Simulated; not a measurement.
## Nudged elastic band run: CH$_{7}$AlO

Input:

```yaml
crystal:
  periodic: [false, false, false]
  atoms:
    - { symbol: Al, position_ang: [-0.054091, 0.070396, 0.238592] }
    - { symbol: C, position_ang: [0.178619, 0.328119, 2.160262] }
    - { symbol: H, position_ang: [-0.727097, 0.077089, 2.722424] }
    - { symbol: H, position_ang: [0.995705, -0.271354, 2.575173] }
    - { symbol: H, position_ang: [0.408703, 1.372303, 2.403758] }
    - { symbol: O, position_ang: [1.270317, -0.253988, -0.793208] }
    - { symbol: H, position_ang: [2.167356, -0.345453, -0.455984] }
    - { symbol: H, position_ang: [-1.436574, 0.205897, -0.520491] }
    - { symbol: H, position_ang: [-0.565381, -2.712631, 0.386625] }
    - { symbol: H, position_ang: [-0.633855, -2.565978, 1.113651] }
basis:
  gaussian: { orbitals: def2-mTZVP }
hamiltonian:
  xc: r2scan
  dispersion: d4
neb:
  order_check: false
  images: 7
  f_tol: 0.05
  max_iterations: 60
  final_atoms:
    - { symbol: Al, position_ang: [-0.231034, -0.68414322, -0.46620565] }
    - { symbol: C, position_ang: [0.05681796, -0.20871146, 2.55490627] }
    - { symbol: H, position_ang: [-0.90035801, 0.308223, 2.4937825] }
    - { symbol: H, position_ang: [0.40968917, -0.18815652, 3.58643376] }
    - { symbol: H, position_ang: [0.79521969, 0.29636563, 1.92800417] }
    - { symbol: O, position_ang: [1.25335336, 0.07006501, -0.84442749] }
    - { symbol: H, position_ang: [2.06341764, -0.43993832, -0.94931092] }
    - { symbol: H, position_ang: [-1.48741234, 0.26998898, -0.41677763] }
    - { symbol: H, position_ang: [-0.29717677, -2.26410763, -0.31704569] }
    - { symbol: H, position_ang: [-0.05881472, -1.25518548, 2.26144268] }
  initial_path:
    images:
      - { positions_ang: [[-0.054091, 0.070396, 0.238592], [0.178619, 0.328119, 2.160262], [-0.727097, 0.077089, 2.722424], [0.995705, -0.271354, 2.575173], [0.408703, 1.372303, 2.403758], [1.270317, -0.253988, -0.793208], [2.167356, -0.345453, -0.455984], [-1.436574, 0.205897, -0.520491], [-0.565381, -2.712631, 0.386625], [-0.633855, -2.565978, 1.113651]] }
      - { positions_ang: [[-0.04622354, 0.04524038, 0.17690812], [0.13828554, 0.25496442, 2.19784197], [-0.78816118, -0.01133218, 2.7186048], [0.94704224, -0.36710311, 2.60321755], [0.36684578, 1.29646168, 2.46485263], [1.32853523, -0.19912904, -0.82609851], [2.07894647, -0.50566654, -0.6065182], [-1.42410671, 0.13676485, -0.58135587], [-0.48056451, -2.47571717, 0.44780743], [-0.51689732, -2.2700833, 1.23554208]] }
      - { positions_ang: [[-0.03835607, 0.02008476, 0.11522424], [0.09795208, 0.18180984, 2.23542193], [-0.84922536, -0.09975335, 2.7147856], [0.89837947, -0.46285221, 2.63126211], [0.32498856, 1.22062037, 2.52594726], [1.38675346, -0.14427008, -0.85898901], [1.99053694, -0.66588008, -0.75705241], [-1.41163941, 0.0676327, -0.64222074], [-0.39574802, -2.23880333, 0.50898987], [-0.39993965, -1.97418861, 1.35743315]] }
      - { positions_ang: [[-0.03048861, -0.00507086, 0.05354036], [0.05761861, 0.10865526, 2.2730019], [-0.91028954, -0.18817453, 2.71096641], [0.84971671, -0.55860132, 2.65930666], [0.28313135, 1.14477905, 2.58704189], [1.44497169, -0.08941112, -0.89187952], [1.90212741, -0.82609363, -0.90758661], [-1.39917212, -0.00149945, -0.7030856], [-0.31093152, -2.0018895, 0.5701723], [-0.28298197, -1.67829391, 1.47932423]] }
      - { positions_ang: [[-0.02262114, -0.03022648, -0.00814352], [0.01728515, 0.03550068, 2.31058187], [-0.97135372, -0.27659571, 2.70714721], [0.80105394, -0.65435043, 2.68735121], [0.24127413, 1.06893773, 2.64813652], [1.50318992, -0.03455216, -0.92477003], [1.81371787, -0.98630717, -1.05812082], [-1.38670482, -0.07063159, -0.76395047], [-0.22611503, -1.76497566, 0.63135473], [-0.16602429, -1.38239921, 1.6012153]] }
      - { positions_ang: [[-0.07472436, -0.19370567, -0.12265906], [0.02716835, -0.02555235, 2.37166297], [-0.95360479, -0.13039103, 2.65380603], [0.70321275, -0.53780195, 2.91212185], [0.37976052, 0.87579471, 2.46810343], [1.44073078, -0.00839787, -0.90468439], [1.87614282, -0.84971496, -1.03091834], [-1.4118817, 0.01452355, -0.67715726], [-0.24388046, -1.88975865, 0.39425463], [-0.1392219, -1.35059578, 1.76627215]] }
      - { positions_ang: [[-0.12682757, -0.35718485, -0.23717459], [0.03705155, -0.08660539, 2.43274407], [-0.93585586, 0.01581364, 2.60046486], [0.60537156, -0.42125347, 3.13689249], [0.51824691, 0.68265168, 2.28807034], [1.37827164, 0.01775642, -0.88459876], [1.93856776, -0.71312274, -1.00371587], [-1.43705858, 0.09967869, -0.59036405], [-0.2616459, -2.01454164, 0.15715452], [-0.11241951, -1.31879235, 1.93132899]] }
      - { positions_ang: [[-0.17893079, -0.52066403, -0.35169012], [0.04693476, -0.14765842, 2.49382517], [-0.91810693, 0.16201832, 2.54712368], [0.50753037, -0.304705, 3.36166313], [0.6567333, 0.48950866, 2.10803725], [1.3158125, 0.04391072, -0.86451312], [2.0009927, -0.57653053, -0.9765134], [-1.46223546, 0.18483384, -0.50357084], [-0.27941133, -2.13932464, -0.07994559], [-0.08561711, -1.28698891, 2.09638583]] }
      - { positions_ang: [[-0.231034, -0.68414322, -0.46620565], [0.05681796, -0.20871146, 2.55490627], [-0.90035801, 0.308223, 2.4937825], [0.40968917, -0.18815652, 3.58643376], [0.79521969, 0.29636563, 1.92800417], [1.25335336, 0.07006501, -0.84442749], [2.06341764, -0.43993832, -0.94931092], [-1.48741234, 0.26998898, -0.41677763], [-0.29717677, -2.26410763, -0.31704569], [-0.05881472, -1.25518548, 2.26144268]] }
```

Command:

```bash
$ dft run input.yaml --threads 2 --pin off --max-ram 3072MiB --backend cpu --events-out ev --progress --plain --runs-dir out
```

Output, in part (warnings, iteration lines, the closing report on the highest movable image, with atoms numbered from 0):

```
NEB end point (image 0): max|allowed force component| = 1.799e-2 eV/Å (the criterion of neb.relax_end_points is 1.000e-2)
NEB end point (image 8): max|allowed force component| = 2.767e-2 eV/Å (the criterion of neb.relax_end_points is 1.000e-2)
NEB iter   1: max|band force component| = 1.174e1 eV/Å  barrier→ = 3.4219 eV  barrier← = 3.7250 eV  Δτ_max = 0.2000 Å  (243 SCF iters)
NEB iter   2: max|band force component| = 3.398e0 eV/Å  barrier→ = 1.4635 eV  barrier← = 1.7665 eV  Δτ_max = 0.2000 Å  (238 SCF iters)
NEB iter   3: max|band force component| = 2.005e0 eV/Å  barrier→ = 1.1877 eV  barrier← = 1.4907 eV  Δτ_max = 0.1995 Å  (223 SCF iters)
NEB iter   4: max|band force component| = 6.459e-1 eV/Å  barrier→ = 1.1950 eV  barrier← = 1.4981 eV  Δτ_max = 0.1680 Å  (198 SCF iters)
NEB iter   5: max|band force component| = 5.221e-1 eV/Å  barrier→ = 1.1880 eV  barrier← = 1.4910 eV  Δτ_max = 0.1348 Å  (199 SCF iters)
NEB iter   6: max|band force component| = 6.625e-1 eV/Å  barrier→ = 1.1870 eV  barrier← = 1.4900 eV  CI = image 4  Δτ_max = 0.1561 Å  (200 SCF iters)
NEB iter   7: max|band force component| = 7.418e-1 eV/Å  barrier→ = 1.2862 eV  barrier← = 1.5893 eV  CI = image 4  Δτ_max = 0.0756 Å  (200 SCF iters)
NEB iter   8: max|band force component| = 2.573e-1 eV/Å  barrier→ = 1.2684 eV  barrier← = 1.5715 eV  CI = image 4  Δτ_max = 0.1158 Å  (205 SCF iters)
NEB iter   9: max|band force component| = 1.883e-1 eV/Å  barrier→ = 1.2675 eV  barrier← = 1.5705 eV  CI = image 4  Δτ_max = 0.1020 Å  (204 SCF iters)
NEB iter  10: max|band force component| = 1.387e-1 eV/Å  barrier→ = 1.2656 eV  barrier← = 1.5686 eV  CI = image 4  Δτ_max = 0.0845 Å  (208 SCF iters)
NEB iter  11: max|band force component| = 1.094e-1 eV/Å  barrier→ = 1.2619 eV  barrier← = 1.5649 eV  CI = image 4  Δτ_max = 0.0981 Å  (207 SCF iters)
NEB iter  12: max|band force component| = 8.605e-2 eV/Å  barrier→ = 1.2592 eV  barrier← = 1.5623 eV  CI = image 4  Δτ_max = 0.0592 Å  (204 SCF iters)
NEB iter  13: max|band force component| = 4.637e-2 eV/Å  barrier→ = 1.2584 eV  barrier← = 1.5615 eV  CI = image 4  Δτ_max = 0.0476 Å  (209 SCF iters)
NEB iter  14: max|band force component| = 1.349e-1 eV/Å  barrier→ = 1.2578 eV  barrier← = 1.5608 eV  CI = image 4  Δτ_max = 0.0238 Å  (30 SCF iters)
NEB iter  15: max|band force component| = 8.553e-2 eV/Å  barrier→ = 1.2574 eV  barrier← = 1.5604 eV  CI = image 4  Δτ_max = 0.0395 Å  (209 SCF iters)
NEB iter  16: max|band force component| = 2.501e-2 eV/Å  barrier→ = 1.2570 eV  barrier← = 1.5601 eV  CI = image 4  Δτ_max = 0.0000 Å  (520 SCF iters)
Total energy: -9793.19626185 eV, -359.8933245562 hartree
Atom 0 at    -0.171776    -0.405900     0.064953 Å, force     0.014185     0.016247    -0.013769 eV/Å
Atom 1 at     0.051877    -0.106328     2.151180 Å, force    -0.000958    -0.003219     0.003488 eV/Å
Atom 2 at    -0.900950     0.122113     2.631627 Å, force    -0.000391    -0.003885     0.000838 eV/Å
Atom 3 at     0.673946    -0.655157     2.864244 Å, force     0.000817     0.001772     0.003935 eV/Å
Atom 4 at     0.587702     0.840716     1.987570 Å, force    -0.001780    -0.000496    -0.005735 eV/Å
Atom 5 at     1.241056    -0.093908    -0.838419 Å, force    -0.004867    -0.017854     0.023700 eV/Å
Atom 6 at     2.114806    -0.428747    -0.617974 Å, force    -0.005629     0.008450    -0.013201 eV/Å
Atom 7 at    -1.572056     0.100236    -0.429712 Å, force     0.000040    -0.000645    -0.000939 eV/Å
Atom 8 at    -0.294175    -2.074794     0.606673 Å, force    -0.000041     0.006424     0.009660 eV/Å
Atom 9 at    -0.126729    -1.393832     1.410660 Å, force    -0.001376    -0.006794    -0.007975 eV/Å
Dipole moment:     0.215569    -0.110420     0.440205 e Å
```

The run converged. The band force fell under the threshold earlier too, but the program's further tests of the path sent the band on. A vibrational analysis at the climbing image gives one clearly imaginary mode, 1311i cm⁻¹: a first-order saddle point. The orbitals stay closed-shell, which can raise the energy where a bond breaks towards radicals; this wasn't checked here.

Final band (atoms are numbered from 1 in the order of the input):

| image | path coordinate (Å) | energy (eV) | Al1–C2 (Å) | H9–H10 (Å) | Al1–H9 (Å) |
| --- | --- | --- | --- | --- | --- |
| 0 | 0.00 | 0.00 | 1.95 | 0.74 | 2.83 |
| 1 | 0.54 | 0.01 | 1.95 | 0.75 | 2.65 |
| 2 | 1.07 | 0.10 | 1.96 | 0.75 | 2.34 |
| 3 | 1.61 | 0.52 | 1.98 | 0.78 | 2.03 |
| 4 | 2.15 | 1.26 | 2.12 | 1.07 | 1.76 |
| 5 | 2.72 | 0.23 | 2.42 | 1.62 | 1.62 |
| 6 | 3.29 | -0.22 | 2.75 | 2.12 | 1.59 |
| 7 | 3.85 | -0.30 | 2.98 | 2.57 | 1.59 |
| 8 | 4.42 | -0.30 | 3.07 | 2.78 | 1.59 |

Run time: 4.9 min on 2 threads of Arm Neoverse V1, with other jobs on the host, peak memory 0.17 GiB.
